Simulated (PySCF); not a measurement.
**A basis-limit estimate, worked out**

An elementary step of CH3FOS2, closed shell (CH₂OS₂ ([OH][C]([S])[SH]) + HF → CH₂OS₂ ([O][C]([SH])[SH]) + HF; H–O, H–F broken or loosened, H–F, S–H formed or tightened). “Start” and “end” are the PBE0-D4/def2-TZVP structures reached by relaxing down either side of its saddle point, with the molecules still in contact.

Computed with PySCF 2.14 with density fitting (its default auxiliary sets; JK sets also for MP2 and CCSD(T)) (basis: def2-TZVPP and def2-QZVPP); correlated methods freeze the cores.

Energies in eV:

| quantity | end | start |
| --- | --- | --- |
| Hartree–Fock, triple zeta (X = 3) | -27458.95800 | -27458.70036 |
| Hartree–Fock, quadruple zeta (X = 4) | -27459.82563 | -27459.56403 |
| MP2 correlation, X = 3 | -27.67489 | -27.82888 |
| MP2 correlation, X = 4 | -30.08500 | -30.26023 |
| CCSD(T) correlation, X = 3 | -29.82848 | -29.94423 |

Task: Work out the step energy at the basis limit: extrapolate Hartree–Fock as E(X) = E∞ + A exp(−7.88 √X) and the MP2 correlation as E(X) = E∞ + B X^−2.97 (the exponents that Neese and Valeev fitted for def2-TZVPP and QZVPP), then add CCSD(T) − MP2 in triple zeta.

Result: Each step is linear, so take the differences first (end − start): Hartree–Fock -0.25764 (X = 3) and -0.26160 (X = 4); MP2 correlation 0.15399 and 0.17523; CCSD(T) correlation 0.11575.
Two points give E∞ = E(4) + w [E(4) − E(3)], with w = 1/(exp(7.88 (2 − √3)) − 1) = 0.1377 for Hartree–Fock and w = 1/((4/3)^2.97 − 1) = 0.7407 for the correlation.
Hartree–Fock: -0.26160 + 0.1377 × (-0.00396) = -0.2621 eV.
MP2 correlation: 0.17523 + 0.7407 × 0.02124 = 0.1910 eV.
CCSD(T) − MP2: 0.11575 − 0.15399 = -0.0382 eV.
Sum: -0.2621 + 0.1910 + (-0.0382) = -0.1093 eV, or -2.52 kcal/mol. Plain CCSD(T) in triple zeta gives -0.1419 eV, so the larger basis shifts the result by 0.0326 eV.

T1 diagnostic: at most 0.017.

Labels in which every atom is bracketed show which atoms are joined, not bond orders.

For scale, one of the runs: CCSD(T)/def2-TZVPP, 219 basis functions, launched by `OMP_NUM_THREADS=4 python run.py`. Hardware: 4 CPU threads of an Intel Xeon, shared host. Wall time 18 min; peak host memory 4 GiB.
